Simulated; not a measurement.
System: trigonal Se. Method: PBEsol (PAW).

Settings: plane-wave cutoff 520 eV, 12×12×8 k mesh (along the axes of the cell as run), perturbation theory, scalar-relativistic PAW data made under PBE.

Computed at the level's own relaxed cell.

```cif
data_Se3
_chemical_formula_sum 'Se3'
_space_group_name_H-M_alt 'P3121'
_space_group_IT_number 152
_space_group_name_Hall 'P 31 2"'
_cell_length_a 4.03838
_cell_length_b 4.03838
_cell_length_c 5.12145
_cell_angle_alpha 90.000
_cell_angle_beta 90.000
_cell_angle_gamma 120.000
loop_
_atom_site_label
_atom_site_type_symbol
_atom_site_symmetry_multiplicity
_atom_site_Wyckoff_symbol
_atom_site_fract_x
_atom_site_fract_y
_atom_site_fract_z
_atom_site_occupancy
Se1 Se 3 a 0.75128 0.75128 0.00000 1
```

Harmonic phonon frequencies (cm⁻¹; i marks an imaginary mode):

| q point | frequencies |
|---|---|
| Γ | 0 0 0 127 137 137 186 201 201 |
| M | 57 63 72 95 133 137 187 196 221 |
| K | 56 56 57 95 132 132 187 187 233 |
| A | 55 73 73 104 130 130 196 205 205 |
| L | 62 66 79 102 121 128 173 191 219 |
| H | 71 71 86 95 129 129 176 202 202 |

No imaginary mode appears at these points.

Note: the cell comes from a level without a dispersion term, which matters for the spacing of layers, chains or molecules.
